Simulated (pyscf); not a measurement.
# Routes from H₃C–O–O• (SMILES CO[O]) + H• (SMILES [H])

Candidate steps break at most two bonds and form at most two. Each was searched with GFN2-xTB (tblite) first. PySCF, gas phase, ωB97X-D3(BJ)/def2-SVP geometries. MP2 and CC: frozen core, UHF for open shells. ΔMP2 is the change of the MP2 total energy from the triple- to the quadruple-zeta basis. Energies: CCSD(T)/def2-TZVPP + ΔMP2(QZVPP), kJ/mol, from the separated reactants, triplet surface.

```tsv
products	type	ΔE‡	ΔE	ΔG‡ 298 K	ΔG‡ 900 K	ν‡ (cm⁻¹)
O=O [triplet] + CH₄	substitution at C	68.4	-318.9	95.3	155.7	1553i
•O–OH + CH₃•	exchange of partners	120.5	-77.9	150.2	215.7	1756i
```

Row 2: On the product side the descent ends in a complex, 17.5 kJ/mol under the separated species and 211.2 kJ/mol under the saddle at ωB97X-D3(BJ)/def2-TZVP. 

These are routes on the triplet surface only. On the singlet surface, not covered here, the two radicals combine without a barrier to CH₃OOH, which is the main way they react. Abstraction by the radical was not located in this set and often lies lower. Plain bond fissions and candidates not yet searched are not listed, and one of them may be faster. Each barrier is that of the saddle found; lower ones may exist. The CCSD(T) − MP2 part came from the unnamed code, without density fitting, on the same reference. An open-shell T1 diagnostic exceeds 0.045. A UHF reference is spin-contaminated (<S²> up to 2.11), which harms MP2 most.
